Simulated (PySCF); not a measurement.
Gas-phase reaction: CCl4 + t-C2H2Cl2 = 2 CHCl2 + CCl2

Computed with PySCF (xtb for GFN2) and rigid-rotor harmonic-oscillator thermochemistry at 1 bar. † marks an energy on the PBE0/def2-TZVP geometry and frequencies; other levels use their own. MP2 and CCSD(T) freeze the core. Open shells (unrestricted): CHCl2 (multiplicity 2); the rest are closed-shell singlets. GFN2 has no spin-polarisation term. CHCl2: computed as isolated molecules; such fragments, hydroxides, amides, oligomers or adducts are transient or little studied in the gas. MP2 isn't extrapolated to the basis-set limit; its ΔH°(298 K) is 554.9 kJ in def2-SVP and 544.6 kJ in def2-TZVPP. CCSD(T) isn't extrapolated to the basis-set limit; its ΔH°(298 K) is 504.0 kJ in def2-SVP and 488.2 kJ in def2-TZVPP. The harmonic model lacks anharmonicity and excited electronic states, which grow with temperature; levels with a mode under 35 cm⁻¹ are left out. Warning, large T1 diagnostic: CCl2 (CCSD(T)/def2-SVP†, CCSD(T)/def2-TZVPP†).

```csv
level,"ΔE electronic, kJ","ΔH°(298 K), kJ","ΔS°(298 K), J/K","ΔG°(1000 K), kJ"
BLYP/def2-TZVP†,440,423,229,197
CCSD(T)/def2-SVP†,521,504,229,277
CCSD(T)/def2-TZVPP†,505,488,229,262
GFN2-xTB,548,534,218,320
HF/def2-TZVP†,373,356,229,130
MP2/def2-TZVPP†,561,545,229,318
PBE/def2-SVP,500,485,227,261
PBE0/def2-QZVP†,481,464,229,237
LDA/def2-TZVP†,558,541,229,315
ωB97M-V/def2-TZVP†,510,493,229,266
ωB97X-V/def2-TZVP†,503,486,229,260
```
ΔH° is lowest at HF/def2-TZVP† and highest at MP2/def2-TZVPP†. No reference value is set beside these.
